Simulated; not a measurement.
One start relaxed at several levels (unnamed code in def2-TZVP; correlated levels with the program's default frozen cores; r2SCANh unrestricted, CAM-B3LYP unrestricted, MP2 restricted, CCSD(T) restricted): C2H4, multiplicity 1.

```xyz
6

C     -0.6739     0.0239     0.0147
C      0.6802    -0.0339     0.0110
H     -1.2471    -0.8257     0.1452
H     -1.1655     0.9548    -0.2032
H      1.2440     0.8723    -0.1403
H      1.1624    -0.9914     0.1726
```
Charge 0, spin multiplicity 1.

MP2 started from a stationary point reached with r2SCANh/def2-TZVP; CCSD(T) started from a stationary point reached with r2SCANh/def2-TZVP. Bonds are judged by distance (1.2 times the sum of covalent radii, 1.32 for bridging hydrogen, 1.5 where pieces are held stiffly; atoms across a flat four-ring of two O, N, S or halogen bridges, and doubly bridged s-block atoms, are not joined).

```json
[
 {"level": "r2SCANh", "first stationary point": "minimum", "lowering from it (kcal/mol)": "0.0", "final structure": "same bonds", "point group": "D2h", "C–C bonds (Å)": "1.323", "C–H bonds (Å)": "1.083", "lowest mode (cm⁻¹)": "837", "rough cost (core-s, shared machine)": "40"},
 {"level": "CAM-B3LYP", "first stationary point": "minimum", "lowering from it (kcal/mol)": "0.0", "final structure": "same bonds", "point group": "D2h", "C–C bonds (Å)": "1.319", "C–H bonds (Å)": "1.083", "lowest mode (cm⁻¹)": "843", "rough cost (core-s, shared machine)": "30"},
 {"level": "MP2", "first stationary point": "minimum", "lowering from it (kcal/mol)": "0.0", "final structure": "same bonds", "point group": "D2h", "C–C bonds (Å)": "1.332", "C–H bonds (Å)": "1.083", "lowest mode (cm⁻¹)": "834", "rough cost (core-s, shared machine)": "20 (from a pre-relaxed start)"},
 {"level": "CCSD(T)", "first stationary point": "minimum", "lowering from it (kcal/mol)": "0.0", "final structure": "same bonds", "point group": "D2h", "C–C bonds (Å)": "1.337", "C–H bonds (Å)": "1.086", "lowest mode (cm⁻¹)": "830", "rough cost (core-s, shared machine)": "300 (from a pre-relaxed start)"}
]
```

No other multiplicity that converged ends lower.
r2SCANh, CAM-B3LYP: At the end point <S²> = 0.00.
